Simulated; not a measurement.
Input (RI-MP2/cc-pVTZ):
A basis named .json is the Basis Set Exchange file of that set.

Input:
```yaml
crystal:
  periodic: [false, false, false]
  atoms:
    - {symbol: H, position_ang: [0.01447342, 0.08638095, 2.15652780]}
    - {symbol: N, position_ang: [0.00783130, 0.06957397, 1.15314312]}
    - {symbol: C, position_ang: [0.00674851, 1.15106397, 0.33837805]}
    - {symbol: C, position_ang: [-0.00183715, -1.06265205, 0.35791557]}
    - {symbol: C, position_ang: [-0.00329642, 0.78425359, -0.97400704]}
    - {symbol: C, position_ang: [-0.00878289, -0.64908884, -0.95028013]}
    - {symbol: H, position_ang: [-0.00286866, -2.04741204, 0.79197534]}
    - {symbol: H, position_ang: [-0.00643389, 1.42496570, -1.83754978]}
    - {symbol: H, position_ang: [-0.01698230, -1.29241246, -1.81499389]}
basis:
  gaussian:
    orbitals: cc-pVTZ
    fitting: {mean_field: def2-universal-jkfit, correlation: cc-pVTZ-RIFIT.json}
magnetization: {spin_polarized: true, initial_magnetization: 1}
correlation: {method: mp2, electrons: outside_noble_gas}
```

Output:

```
Functional definition: HF
integrals: 0.19 GiB planned
449 factors; integrals over basis functions are off by at most 8.9e-1 eV
525 factors; integrals over basis functions are off by at most 6.8e-1 eV
mean field: 0.63 GiB planned
mean field evaluation 1: about -5662.3102 eV, gradient 2.4e1 eV
mean field evaluation 2: about -5665.2527 eV, gradient 1.1e1 eV
mean field evaluation 4: about -5666.0187 eV, gradient 1.3e0 eV
mean field evaluation 8: about -5666.0846 eV, gradient 4.4e-1 eV
mean field evaluation 16: about -5665.1560 eV, gradient 3.3e0 eV
mean field evaluation 32: about -5665.4385 eV, gradient 4.4e0 eV
mean field -5666.12732522 eV, -208.2263385630 hartree, gradient 4.6e-6 eV, S^2 0.959383; 6 other end points of the search recorded, 0 dependent functions left out
5 core orbitals not correlated
reference -5666.12732522 eV, -208.2263385630 hartree; 13, 12 occupied and 188, 189 virtual orbitals, 525 factors
second order -21.57898935 eV of doubles, -0.00000000 eV of singles
Total energy: -5687.70631457 eV, -209.0193517947 hartree
```

It need not be the lowest isomer of its formula.

The determinant is spin-contaminated: <S^2> is 0.96 against 0.75 for a pure state.
